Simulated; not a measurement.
What a trial cell of In2Os relaxes into

Theory: DFT PBE, scalar-relativistic, plane waves, PAW. Cutoff 420 eV, Γ-centred k mesh, Gaussian smearing, no spin polarisation in the final step.

In2Os was placed on the cadmium chloride structure type (R-3m, No. 166), with Os in place of Cd, In in place of Cl, at a guessed volume.

```
CELL_PARAMETERS angstrom
1.82774 1.05525 5.52024
-1.82774 1.05525 5.52024
0.00000 -2.11049 5.52024
ATOMIC_POSITIONS crystal
In 0.75000 0.75000 0.75000
In 0.25000 0.25000 0.25000
Os 0.00000 0.00000 0.00000
```

Cell and atoms relax at zero pressure; the relaxation can't lower the symmetry of the start. After a coarse first stage the cell is made exact in the group found at 0.06 Å.

Formation energies are uncorrected and refer to the elements' standard structures at the same level.

**Question.** Describe the relaxed structure.

**Answer.** It ends in Fm-3m (No. 225). The result has the fluorite structure. Conventional cell: a = 6.422 Å. In is coordinated by 4 Os at 2.78 Å and 6 In at 3.21 Å; around Os lie 8 In at 2.78 Å.

Space group Fm-3m (No. 225). a = 6.422 Å, b = 6.422 Å, c = 6.422 Å, α = 90.00°, β = 90.00°, γ = 90.00°
| atom | site | symmetry | x | y | z |
| --- | --- | --- | --- | --- | --- |
| In | 8c | -43m | 0.2500 | 0.2500 | 0.7500 |
| Os | 4a | m-3m | 0.0000 | 0.0000 | 0.0000 |

**Question.** What are its volume, energy, density and gap?

**Answer.** The volume per atom is 22.08 Å³ and the density is 10.53 g/cm³. The energy over the elements is 0.41 eV/atom and the gap on the 12×12×12 mesh is 0 eV (a metal).

The final run used a 12×12×12 mesh on its 3-atom cell and 0.10 eV smearing. For metals, differences of a few meV/atom aren't resolved. Spin–orbit coupling is left out. A structure relaxed within its symmetry needn't be a true minimum.

Cost: 3 runs of about 1.2 core-minutes in all, on Intel Xeon 6975P-C (Granite Rapids) (shared hosts).